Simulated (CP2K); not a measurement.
**UPBE0/TZV2P-MOLOPT-PBE0-GTH (core potential) run of N2H (dinitrogen monohydride)**

Aim: the vertical doublet–quartet gap of N2H (dinitrogen monohydride) at UPBE0/TZV2P-MOLOPT-PBE0-GTH (core potential), from 2 runs. 

The calculation is run with CP2K 2026.2.

1 further run of the same task is left out (it didn't finish).

### 1 Starting point

N2H has 3 atoms, charge 0, and is taken as a doublet. SMILES: `[N]=N`. The coordinates come from a PBE0-D4/def2-TZVP relaxation.

Bond lengths: N1–N2 1.165 Å, N2–H3 1.057 Å. Angles: N1–N2–H3 117.5°.

### 2 A single-point energy at UPBE0/TZV2P-MOLOPT-PBE0-GTH (core potential)

Contents of mol.inp:

```
&GLOBAL
    PROJECT_NAME mol
    RUN_TYPE ENERGY
    PRINT_LEVEL MEDIUM
&END GLOBAL

&FORCE_EVAL
    METHOD QS
    &DFT
        BASIS_SET_FILE_NAME BASIS_MOLOPT_UZH
        BASIS_SET_FILE_NAME BASIS_ADMM_UZH
        POTENTIAL_FILE_NAME POTENTIAL_UZH
        MULTIPLICITY 2
        UKS T
        &QS
            METHOD GPW
            EPS_DEFAULT 1.0E-10
        &END QS
        &MGRID
            CUTOFF 400
            REL_CUTOFF 50
            NGRIDS 4
        &END MGRID
        &POISSON
            PERIODIC NONE
            POISSON_SOLVER MULTIPOLE
        &END POISSON
        &SCF
            SCF_GUESS ATOMIC
            EPS_SCF 1.0E-06
            MAX_SCF 50
            &OT
                MINIMIZER CG
                PRECONDITIONER FULL_ALL
            &END OT
            &OUTER_SCF
                EPS_SCF 1.0E-06
                MAX_SCF 8
            &END OUTER_SCF
        &END SCF
        &XC
            &XC_FUNCTIONAL
                &PBE
                    SCALE_X 0.75
                    SCALE_C 1.0
                &END PBE
            &END XC_FUNCTIONAL
            &HF
                FRACTION 0.25
                &SCREENING
                    EPS_SCHWARZ 1.0E-09
                &END SCREENING
                &MEMORY
                    MAX_MEMORY 1050
                &END MEMORY
            &END HF
        &END XC
        &AUXILIARY_DENSITY_MATRIX_METHOD
            ADMM_TYPE ADMMS
            EXCH_CORRECTION_FUNC PBEX
        &END AUXILIARY_DENSITY_MATRIX_METHOD
        &PRINT
            &MOMENTS
                PERIODIC F
                REFERENCE COM
                MAX_MOMENT 1
            &END MOMENTS
            &MO_CUBES
                NLUMO 5
                NHOMO -1
                WRITE_CUBE F
            &END MO_CUBES
            &HIRSHFELD OFF
            &END HIRSHFELD
        &END PRINT
    &END DFT
    &SUBSYS
        &CELL
            ABC 8.2 8.4 7.5
            PERIODIC NONE
        &END CELL
        &COORD
            SCALED T
            N    0.57026829   0.41481250   0.53308533
            N    0.45085488   0.46112321   0.46691467
            H    0.42973171   0.58518750   0.46878400
        &END COORD
        &KIND N
            BASIS_SET ORB TZV2P-MOLOPT-PBE0-GTH-q5
            BASIS_SET AUX_FIT admm-tzp-q5
            POTENTIAL GTH-PBE0-q5
        &END KIND
        &KIND H
            BASIS_SET ORB TZV2P-MOLOPT-PBE0-GTH-q1
            BASIS_SET AUX_FIT admm-tzp-q1
            POTENTIAL GTH-PBE0-q1
        &END KIND
    &END SUBSYS
&END FORCE_EVAL
```

The run is started by

```console
$ OMP_NUM_THREADS=1 cp2k.psmp mol.inp > mol.out
```

The log of the run, cut to the lines that bear on the results:

```text
CP2K| version string:                                       CP2K version 2026.2
[...]
 GLOBAL| Method name                                                        CP2K
[...]
 GLOBAL| Run type                                                         ENERGY
[...]
 DFT| Spin unrestricted (spin-polarized) Kohn-Sham calculation               UKS
 DFT| Multiplicity                                                             2
[...]
 DFT| Charge                                                                   0
[...]
 FUNCTIONAL| PBE:
 QS| Method:                                                                 GPW
[...]
 QS| Density cutoff [a.u.]:                                                200.0
[...]
 QS| Relative density cutoff [a.u.]:                                        25.0
[...]
                             - Atoms:                                          3
[...]
                             - Spherical basis functions:                     72
[...]
 Number of electrons:                                                          6
[...]
     1 OT CG       0.15E+00    2.6     0.10448563       -18.9780933134 -1.90E+01
[...]
    26 OT CG       0.31E+00    2.5     0.00000067       -20.3839081430 -1.78E-10
  *** SCF run converged in    26 steps ***
[...]
  Overlap energy of the core charge distribution:               0.00000050974912
  Self energy of the core charge distribution:                -51.06258118053177
  Core Hamiltonian energy:                                     14.80517938648798
  Hartree energy:                                              21.13970613432480
  Exchange-correlation energy:                                 -4.05324547757414
  Hartree-Fock Exchange energy:                                -1.21296751540606
  Total energy:                                               -20.38390814295006
[...]
                     Mulliken Population Analysis
 #  Atom  Element  Kind  Atomic population (alpha,beta) Net charge  Spin moment
       1     N        1         2.922920     2.179562    -0.102482     0.743357
       2     N        1         2.547307     2.461452    -0.008759     0.085856
       3     H        2         0.529773     0.358986     0.111241     0.170787
 # Total charge and spin        6.000000     5.000000     0.000000     1.000000
[...]
  Dipole moment [Debye]
    X= -0.7657538E+00 Y=  0.1778512E+01 Z= -0.2342851E+00  Total=      1.9504804
[...]
 WARNING : did not converge in ot_eigensolver
 number of iterations          299  exceeded maximum
 current gradient / target gradient   1.6281949802587701E-003  /    1.0000000000000001E-005
[...]
 WARNING : did not converge in ot_eigensolver
 number of iterations          299  exceeded maximum
 current gradient / target gradient   2.0589674965061635E-003  /    1.0000000000000001E-005
[...]
 HOMO - LUMO gap [eV] :    9.541010
 ENERGY| Total FORCE_EVAL ( QS ) energy [hartree]            -20.383908142950062
[...]
```

Wall time 1.9 min (1 thread of Arm Neoverse V2, shared host); peak memory 0.74 GiB.

### 3 The quartet, same level

Contents of gas.inp:

```
&GLOBAL
    PROJECT_NAME gas
    RUN_TYPE ENERGY
    PRINT_LEVEL MEDIUM
&END

&FORCE_EVAL
    METHOD QS
    &DFT
        BASIS_SET_FILE_NAME BASIS_MOLOPT_UZH
        BASIS_SET_FILE_NAME BASIS_ADMM_UZH
        POTENTIAL_FILE_NAME POTENTIAL_UZH
        CHARGE 0
        MULTIPLICITY 4
        UKS T
        &QS
            METHOD GPW
            EPS_DEFAULT 1.0E-10
        &END
        # real-space grids
        &MGRID
            CUTOFF 400
            REL_CUTOFF 50
            NGRIDS 4
        &END
        # no periodic images
        &POISSON
            PERIODIC NONE
            POISSON_SOLVER MULTIPOLE
        &END
        &SCF
            SCF_GUESS ATOMIC
            EPS_SCF 1.0E-06
            MAX_SCF 30
            &OT ON
                MINIMIZER DIIS
                PRECONDITIONER FULL_ALL
            &END
            &OUTER_SCF
                EPS_SCF 1.0E-06
                MAX_SCF 8
            &END
        &END
        &XC
            &XC_FUNCTIONAL
                &PBE
                    SCALE_X 0.75
                    SCALE_C 1.0
                &END
            &END
            &HF
                FRACTION 0.25
                &SCREENING
                    EPS_SCHWARZ 1.0E-09
                    SCREEN_ON_INITIAL_P F
                &END
                &INTERACTION_POTENTIAL
                    POTENTIAL_TYPE COULOMB
                &END
                &MEMORY
                    MAX_MEMORY 1050
                &END
            &END
        &END
        &AUXILIARY_DENSITY_MATRIX_METHOD
            ADMM_TYPE ADMMS
            EXCH_CORRECTION_FUNC PBEX
        &END
        &PRINT
            &MOMENTS
                PERIODIC F
                REFERENCE COM
                MAX_MOMENT 1
            &END
            &MO_CUBES
                NLUMO 1
                NHOMO -1
                WRITE_CUBE F
            &END
            &HIRSHFELD OFF
            &END
        &END
    &END
    # structure
    &SUBSYS
        &CELL
            ABC [angstrom] 8.2 8.4 7.5
            PERIODIC NONE
        &END
        &COORD
            N      4.676200     3.484425     3.998140
            N      3.697010     3.873435     3.501860
            H      3.523800     4.915575     3.515880
        &END
        &KIND N
            BASIS_SET ORB TZV2P-MOLOPT-PBE0-GTH-q5
            BASIS_SET AUX_FIT admm-tzp-q5
            POTENTIAL GTH-PBE0-q5
        &END
        &KIND H
            BASIS_SET ORB TZV2P-MOLOPT-PBE0-GTH-q1
            BASIS_SET AUX_FIT admm-tzp-q1
            POTENTIAL GTH-PBE0-q1
        &END
    &END
&END
```

The run is started by

```console
$ OMP_NUM_THREADS=1 cp2k.psmp -i gas.inp -o gas.out
```

The log of the run, cut to the lines that bear on the results:

```text
CP2K| version string:                                       CP2K version 2026.2
[...]
 GLOBAL| Method name                                                        CP2K
[...]
 GLOBAL| Run type                                                         ENERGY
[...]
 DFT| Spin unrestricted (spin-polarized) Kohn-Sham calculation               UKS
 DFT| Multiplicity                                                             4
[...]
 DFT| Charge                                                                   0
[...]
 FUNCTIONAL| PBE:
 QS| Method:                                                                 GPW
[...]
 QS| Density cutoff [a.u.]:                                                200.0
[...]
 QS| Relative density cutoff [a.u.]:                                        25.0
[...]
                             - Atoms:                                          3
[...]
                             - Spherical basis functions:                     72
[...]
 Number of electrons:                                                          7
[...]
     1 OT DIIS     0.15E+00    2.6     0.08600355       -19.0293128408 -1.90E+01
[...]
    10 OT DIIS     0.15E+00    2.4     0.00000037       -20.1664771594 -3.55E-09
  *** SCF run converged in    10 steps ***
[...]
  Overlap energy of the core charge distribution:               0.00000050974827
  Self energy of the core charge distribution:                -51.06258118053177
  Core Hamiltonian energy:                                     15.22177488746730
  Hartree energy:                                              21.01787220174603
  Exchange-correlation energy:                                 -4.10622294354507
  Hartree-Fock Exchange energy:                                -1.23732063429204
  Total energy:                                               -20.16647715940726
[...]
                     Mulliken Population Analysis
 #  Atom  Element  Kind  Atomic population (alpha,beta) Net charge  Spin moment
       1     N        1         3.460417     1.623014    -0.083431     1.837403
       2     N        1         3.042025     2.004925    -0.046950     1.037100
       3     H        2         0.497558     0.372061     0.130381     0.125497
 # Total charge and spin        7.000000     4.000000     0.000000     3.000000
[...]
 HOMO - LUMO gap [eV] :    3.786251
 ENERGY| Total FORCE_EVAL ( QS ) energy [hartree]            -20.166477159407258
[...]
```

It took 1.7 min on 1 thread of Arm Neoverse V2, shared host; peak memory 0.74 GiB.

### 4 Summary of results

At UPBE0/TZV2P-MOLOPT-PBE0-GTH (core potential):

```
                                        quantity         value
                           doublet: total energy  -20.38391 Eh
                          doublet: dipole moment        1.95 D
     doublet: HOMO energy (highest over α and β)      -6.27 eV
      doublet: LUMO energy (lowest over α and β)      -1.44 eV
                                   doublet: ⟨S²⟩         0.757
                           quartet: total energy  -20.16648 Eh
                          quartet: dipole moment        1.32 D
     quartet: HOMO energy (highest over α and β)      -4.80 eV
                                   quartet: ⟨S²⟩         3.759
vertical energy of the quartet above the doublet      5.917 eV
```

At this shape the quartet lies 5.92 eV (571 kJ/mol) above the doublet.
